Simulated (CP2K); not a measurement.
# CH4AlCl (SMILES [AlH2][CH2]Cl): B3LYP-D2/x2c-SVPall (ngrids 5)

Aim: the energy change on altering one bond length of CH4AlCl at B3LYP-D2/x2c-SVPall (ngrids 5), from 2 runs. 

The calculation is run with CP2K 2026.2.

2 further runs of the same task are left out: 2 set aside as unsound or not needed.

## 1. Starting point

The species is CH4AlCl (7 atoms), meant as a singlet with charge 0. As SMILES, `[AlH2][CH2]Cl`. The shape comes from GFN2-xTB, which is rough for such elements, and wasn't checked as a minimum.

Bond lengths: Al1–C2 2.011 Å, Al1–Cl3 2.214 Å, C2–Cl3 1.853 Å, Al1–H4 1.542 Å, Al1–H5 1.542 Å, C2–H6 1.092 Å, C2–H7 1.092 Å. Some angles: Al1–C2–Cl3 69.8°, C2–Al1–Cl3 51.7°, Al1–Cl3–C2 58.5°, Al1–C2–H6 126.0°, Al1–C2–H7 126.0°, Cl3–C2–H6 105.1°, Cl3–C2–H7 105.3°, C2–Al1–H4 119.5°, C2–Al1–H5 119.5°, Cl3–Al1–H4 111.1°.

## 2. Energy and gradient at B3LYP-D2/x2c-SVPall (ngrids 5)

qs.inp reads:

```
&GLOBAL
   PROJECT qs
   RUN_TYPE ENERGY_FORCE
   PRINT_LEVEL MEDIUM
&END GLOBAL
&FORCE_EVAL
   METHOD QS
   &DFT
      BASIS_SET_FILE_NAME ./x2c_svpall.basis
      POTENTIAL_FILE_NAME POTENTIAL
      &QS
         METHOD GAPW
         EPS_DEFAULT 1.0E-10
      &END QS
      &MGRID
         CUTOFF 220
         REL_CUTOFF 50
         NGRIDS 5
      &END MGRID
      &POISSON
         PERIODIC NONE
         POISSON_SOLVER WAVELET
      &END POISSON
      &SCF
         SCF_GUESS ATOMIC
         EPS_SCF 5.0E-07
         MAX_SCF 150
         ADDED_MOS 3
         &DIAGONALIZATION
            ALGORITHM STANDARD
         &END DIAGONALIZATION
         &MIXING
            METHOD DIRECT_P_MIXING
            ALPHA 0.4
         &END MIXING
      &END SCF
      # functional
      &XC
         &XC_FUNCTIONAL
            &HYB_GGA_XC_B3LYP
            &END HYB_GGA_XC_B3LYP
         &END XC_FUNCTIONAL
         &HF
            FRACTION 0.2
            &SCREENING
               EPS_SCHWARZ 1.0E-09
            &END SCREENING
            &MEMORY
               MAX_MEMORY 1050
            &END MEMORY
         &END HF
         &VDW_POTENTIAL
            POTENTIAL_TYPE PAIR_POTENTIAL
            &PAIR_POTENTIAL
               TYPE DFTD2
               REFERENCE_FUNCTIONAL B3LYP
               R_CUTOFF 15
            &END PAIR_POTENTIAL
         &END VDW_POTENTIAL
      &END XC
      &PRINT
         &MOMENTS
            PERIODIC F
            REFERENCE COM
            MAX_MOMENT 1
         &END MOMENTS
         &MO ON
            ENERGIES T
            OCCUPATION_NUMBERS T
            NDIGITS 6
            &EACH
               QS_SCF 0
            &END EACH
            ADD_LAST NUMERIC
         &END MO
         &HIRSHFELD OFF
         &END HIRSHFELD
      &END PRINT
   &END DFT
   &SUBSYS
      # vacuum box
      &CELL
         ABC 10.1 10.1 10.1
         PERIODIC NONE
      &END CELL
      &COORD
         UNIT bohr
         Al    -1.2627150     0.2854053    -1.4865153
         C      1.6607858     0.0165351     0.9262115
         Cl    -1.2590867    -1.2053618     2.4220431
         H     -1.7267750    -1.8434089    -3.4206499
         H     -2.7566002     2.7810155    -1.6564961
         H      2.3303158     1.5045432     2.1894745
         H      3.0140565    -1.5387095     1.0259134
      &END COORD
      &TOPOLOGY
         &CENTER_COORDINATES
         &END CENTER_COORDINATES
      &END TOPOLOGY
      &KIND Al
         BASIS_SET x2c-SVPall
         POTENTIAL ALL
      &END KIND
      &KIND C
         BASIS_SET x2c-SVPall
         POTENTIAL ALL
      &END KIND
      &KIND Cl
         BASIS_SET x2c-SVPall
         POTENTIAL ALL
      &END KIND
      &KIND H
         BASIS_SET x2c-SVPall
         POTENTIAL ALL
      &END KIND
   &END SUBSYS
   &PRINT
      &FORCES ON
      &END FORCES
   &END PRINT
&END FORCE_EVAL
```

Launch:

```sh
$ OMP_NUM_THREADS=1 cp2k.psmp -i qs.inp -o qs.out
```

The log of the run:

```text
CP2K| version string:                                       CP2K version 2026.2
[...]
 GLOBAL| Method name                                                        CP2K
[...]
 GLOBAL| Run type                                                   ENERGY_FORCE
[...]
 DFT| Spin restricted Kohn-Sham (RKS) calculation                            RKS
 DFT| Multiplicity                                                             1
[...]
 DFT| Charge                                                                   0
[...]
 FUNCTIONAL| HYB_GGA_XC_B3LYP:
[...]
 QS| Method:                                                                GAPW
[...]
 QS| Density cutoff [a.u.]:                                                110.0
[...]
 QS| Relative density cutoff [a.u.]:                                        25.0
[...]
                             - Atoms:                                          7
[...]
                             - Spherical basis functions:                     70
[...]
 Number of electrons:                                                         40
[...]
     1 P_Mix/Diag. 0.40E+00    6.6     0.67551046      -743.0168826605 -7.43E+02
[...]
    13 DIIS/Diag.  0.72E-06    1.1     0.00000036      -742.6887780174 -1.39E-11
  *** SCF run converged in    13 steps ***
[...]
  Overlap energy of the core charge distribution:               0.00000169482406
  Self energy of the core charge distribution:               -339.53933509520562
  Core Hamiltonian energy:                                   -403.68285940386374
  Hartree energy:                                              96.75397612693168
  Exchange-correlation energy:                                -11.66307990578116
  Hartree-Fock Exchange energy:                               -10.49110365451807
  Dispersion energy:                                           -0.00370448449025
[...]
                     Mulliken Population Analysis
 #  Atom  Element  Kind  Atomic population                           Net charge
       1     Al       1         12.456985                              0.543015
       2     C        2          6.215162                             -0.215162
       3     Cl       3         17.120897                             -0.120897
       4     H        4          1.186071                             -0.186071
       5     H        4          1.186053                             -0.186053
       6     H        4          0.917452                              0.082548
       7     H        4          0.917380                              0.082620
 # Total charge                             40.000000                  0.000000
[...]
  Dipole moment [Debye]
    X=  0.1370519E+01 Y= -0.1834663E+00 Z=  0.1281696E+01  Total=      1.8853982
 ENERGY| Total FORCE_EVAL ( QS ) energy [hartree]           -742.688778017367895
 FORCES| Atomic forces [hartree/bohr]
 FORCES|   Atom     x               y               z               |f|
 FORCES|      1  1.30164119E-02  9.83672010E-03 -1.62056587E-02   2.29959000E-02
 FORCES|      2  6.12735285E-03  4.78603766E-03 -9.21169077E-03   1.20542879E-02
 FORCES|      3 -1.63484970E-02 -1.86469935E-02  3.65880085E-02   4.42002951E-02
 FORCES|      4  7.24489081E-04 -9.28979705E-03 -6.59642613E-03   1.14165692E-02
 FORCES|      5 -3.73549084E-03  1.07168395E-02  1.05679605E-03   1.13983050E-02
 FORCES|      6 -1.29121275E-03  7.61621142E-03 -6.08641825E-04   7.74882905E-03
 FORCES|      7  1.33907801E-03 -5.21221387E-03 -5.42792884E-03   7.64347531E-03
 FORCES| Sum    -1.67868691E-04 -1.93195781E-04 -4.05541775E-04
 FORCES| Total atomic force                                       4.79550455E-04
[...]
```

Wall time 52 s (1 thread of Arm Neoverse V1, shared host); peak memory 0.48 GiB.

## 3. The distorted shape

job.inp reads:

```
&GLOBAL
 PROJECT job
 RUN_TYPE ENERGY_FORCE
 PRINT_LEVEL MEDIUM
&END GLOBAL

&FORCE_EVAL
 METHOD Quickstep
 &DFT
  BASIS_SET_FILE_NAME ./x2c_svpall.basis
  POTENTIAL_FILE_NAME POTENTIAL
  &QS
   METHOD GAPW
   EPS_DEFAULT 1.0E-10
  &END QS
  ! real-space grids
  &MGRID
   CUTOFF 220
   REL_CUTOFF 50
   NGRIDS 5
  &END MGRID
  &POISSON
   PERIODIC NONE
   POISSON_SOLVER WAVELET
  &END POISSON
  ! self-consistent field
  &SCF
   SCF_GUESS ATOMIC
   EPS_SCF 5.0E-07
   MAX_SCF 150
   ADDED_MOS 3
   &DIAGONALIZATION
    ALGORITHM STANDARD
   &END DIAGONALIZATION
   &MIXING
    METHOD DIRECT_P_MIXING
    ALPHA 0.4
   &END MIXING
  &END SCF
  ! exchange and correlation
  &XC
   &XC_FUNCTIONAL
    &HYB_GGA_XC_B3LYP
    &END HYB_GGA_XC_B3LYP
   &END XC_FUNCTIONAL
   ! exact exchange
   &HF
    FRACTION 0.2
    &SCREENING
     EPS_SCHWARZ 1.0E-09
    &END SCREENING
    &MEMORY
     MAX_MEMORY 1050
    &END MEMORY
   &END HF
   &VDW_POTENTIAL
    POTENTIAL_TYPE PAIR_POTENTIAL
    &PAIR_POTENTIAL
     TYPE DFTD2
     REFERENCE_FUNCTIONAL B3LYP
     R_CUTOFF 15
    &END PAIR_POTENTIAL
   &END VDW_POTENTIAL
  &END XC
  &PRINT
   &MOMENTS
    PERIODIC F
    REFERENCE COM
    MAX_MOMENT 1
   &END MOMENTS
   &MO ON
    ENERGIES T
    OCCUPATION_NUMBERS T
    NDIGITS 6
    &EACH
     QS_SCF 0
    &END EACH
    ADD_LAST NUMERIC
   &END MO
   &HIRSHFELD OFF
   &END HIRSHFELD
  &END PRINT
 &END DFT
 &SUBSYS
  &CELL
   ABC 10.1 10.1 10.1
   PERIODIC NONE
  &END CELL
  &COORD
   UNIT bohr
   Al    -1.3296756     0.1365856    -1.6128567
   C      1.5938252    -0.1322846     0.7998700
   Cl    -1.3260473    -1.3541815     2.2957017
   H     -1.7937356    -1.9922286    -3.5469914
   H     -2.8235607     2.6321957    -1.7828375
   H      2.3303158     1.5045432     2.1894745
   H      2.9470959    -1.6875292     0.8995720
  &END COORD
  &TOPOLOGY
   &CENTER_COORDINATES
   &END CENTER_COORDINATES
  &END TOPOLOGY
  &KIND Al
   BASIS_SET x2c-SVPall
   POTENTIAL ALL
  &END KIND
  &KIND C
   BASIS_SET x2c-SVPall
   POTENTIAL ALL
  &END KIND
  &KIND Cl
   BASIS_SET x2c-SVPall
   POTENTIAL ALL
  &END KIND
  &KIND H
   BASIS_SET x2c-SVPall
   POTENTIAL ALL
  &END KIND
 &END SUBSYS
 &PRINT
  &FORCES ON
  &END FORCES
 &END PRINT
&END FORCE_EVAL
```

Launch:

```sh
$ OMP_NUM_THREADS=1 cp2k.psmp job.inp > job.out
```

The log of the run, shortened:

```text
CP2K| version string:                                       CP2K version 2026.2
[...]
 GLOBAL| Method name                                                        CP2K
[...]
 GLOBAL| Run type                                                   ENERGY_FORCE
[...]
 DFT| Spin restricted Kohn-Sham (RKS) calculation                            RKS
 DFT| Multiplicity                                                             1
[...]
 DFT| Charge                                                                   0
[...]
 FUNCTIONAL| HYB_GGA_XC_B3LYP:
[...]
 QS| Method:                                                                GAPW
[...]
 QS| Density cutoff [a.u.]:                                                110.0
[...]
 QS| Relative density cutoff [a.u.]:                                        25.0
[...]
                             - Atoms:                                          7
[...]
                             - Spherical basis functions:                     70
[...]
 Number of electrons:                                                         40
[...]
     1 P_Mix/Diag. 0.40E+00    6.7     0.67339066      -742.9772112916 -7.43E+02
[...]
    13 DIIS/Diag.  0.69E-06    1.1     0.00000040      -742.6834824842 -1.60E-11
  *** SCF run converged in    13 steps ***
[...]
  Overlap energy of the core charge distribution:               0.00000090478595
  Self energy of the core charge distribution:               -339.53933509520562
  Core Hamiltonian energy:                                   -403.77625856845168
  Hartree energy:                                              96.82742998107302
  Exchange-correlation energy:                                -11.63686066860060
  Hartree-Fock Exchange energy:                               -10.48354689534625
  Dispersion energy:                                           -0.00382264118088
[...]
                     Mulliken Population Analysis
 #  Atom  Element  Kind  Atomic population                           Net charge
       1     Al       1         12.454653                              0.545347
       2     C        2          6.245008                             -0.245008
       3     Cl       3         17.116617                             -0.116617
[...]
  Dipole moment [Debye]
    X=  0.1340490E+01 Y= -0.2150662E+00 Z=  0.1258670E+01  Total=      1.8513280
 ENERGY| Total FORCE_EVAL ( QS ) energy [hartree]           -742.683482484224328
[...]
```

Run time: 52 s. Hardware: 1 thread of Arm Neoverse V1, shared host; peak memory 0.48 GiB.

## 4. Summary of results

At B3LYP-D2/x2c-SVPall (ngrids 5):

| quantity | value |
| --- | --- |
| first shape: total energy | -742.68878 Eh |
| first shape: dipole moment | 1.89 D |
| first shape: HOMO energy | -7.83 eV |
| first shape: LUMO energy | -0.41 eV |
| first shape: HOMO–LUMO gap | 7.42 eV |
| first shape: dispersion energy | -9.73 kJ/mol |
| first shape: largest force on an atom | 2.273 eV/Å |
| distorted shape: total energy | -742.68348 Eh |
| distorted shape: dipole moment | 1.85 D |
| distorted shape: HOMO energy | -7.83 eV |
| distorted shape: LUMO energy | -0.44 eV |
| distorted shape: HOMO–LUMO gap | 7.39 eV |
| distorted shape: dispersion energy | -10.04 kJ/mol |
| distorted shape: largest force on an atom | 2.756 eV/Å |
| energy change with the C2–H6 bond stretched from 1.092 to 1.201 Å | 0.144 eV |

With the C2–H6 bond stretched from 1.092 to 1.201 Å the energy rises by 0.14 eV (3.3 kcal/mol). The first shape isn't relaxed at this level, so the change isn't measured from a minimum. The largest force (first shape) is 2.27 eV/Å: the shape isn't a stationary point for this species at this level. The basis (first shape) was made for a relativistic Hamiltonian, but the run is non-relativistic. The basis (distorted shape) was made for a relativistic Hamiltonian, but the run is non-relativistic.
